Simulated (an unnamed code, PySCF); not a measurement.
Wanted: the gas-phase enthalpy of formation of CCCCC=O at 298 K. Reaction (SMILES): CCCCC=O + 4 C (CH4) -> C=O (CH2O) + 4 CC (C2H6); bond separation energy.

Geometries: B3LYP-D3(BJ)/def2-TZVP minima from the unnamed code, one conformer each, not searched for the lowest. Correlated levels leave the core frozen unless marked. UHF or UKS for open shells. Spin-orbit coupling is left out. No relativistic terms. CBS(X,Y): correlation extrapolated as X^-3; Hartree-Fock from the larger set. [CCSD(T)-MP2]/basis is that difference in the basis named. Thermal terms are rigid-rotor harmonic-oscillator values from B3LYP-D3(BJ) frequencies (PySCF) at 298.15 K and 1 atm. 1 Eh = 627.5095 kcal/mol. PBE is always shown; the other two functionals were drawn at random. The atomisation route leaves out scalar relativity and anharmonic zero-point terms, the atoms' spin-orbit terms, and in the frozen-core level the core correlation. Atomic data: G2/97 table in ASE.

Tabulated enthalpies of formation of the partners: C (CH4) -17.8 kcal/mol, ATcT 1.112; C=O (CH2O) -26.1 kcal/mol, ATcT 1.112; CC (C2H6) -20.0 kcal/mol, ATcT 1.112. G2/97 and CRC values are older and not checked against later work.

```
level                                                       computed ΔH of the reaction (kcal/mol)  ΔHf by atomisation and measured atoms (kcal/mol)
----------------------------------------------------------  --------------------------------------  ------------------------------------------------
PBE/def2-TZVPD (unnamed code)                                                                       17.7                                             -81.3
r2SCAN-D4/def2-TZVPD (unnamed code + dftd4)                                                         20.7                                             -55.9
wB97X-V/def2-TZVPD (unnamed code)                                                                   18.5                                             -54.1
RI-MP2/CBS(cc-pVTZ,cc-pVQZ)+[CCSD(T)-MP2]/cc-pVTZ (unnamed code)                                    19.0                                             -53.5
```

Task: Derive ΔHf from the reaction at each level, and compare how far the levels part by the two routes.

Result: 
The partners sum to -34.9 kcal/mol (products minus other reactants), so ΔHf = (-34.9 - ΔH):
- PBE/def2-TZVPD: -52.6; errors +2.0 by the reaction, -26.7 by atomisation
- r2SCAN-D4/def2-TZVPD: -55.6; errors -1.0 by the reaction, -1.3 by atomisation
- wB97X-V/def2-TZVPD: -53.4; errors +1.2 by the reaction, +0.5 by atomisation
- RI-MP2/CBS(cc-pVTZ,cc-pVQZ)+[CCSD(T)-MP2]/cc-pVTZ: -53.9; errors +0.7 by the reaction, +1.1 by atomisation
All levels span 3.0 kcal/mol by the reaction and 27.8 by atomisation; without PBE they span 2.2 and 2.4. The errors are against the measured -54.6 kcal/mol (CRC Handbook).
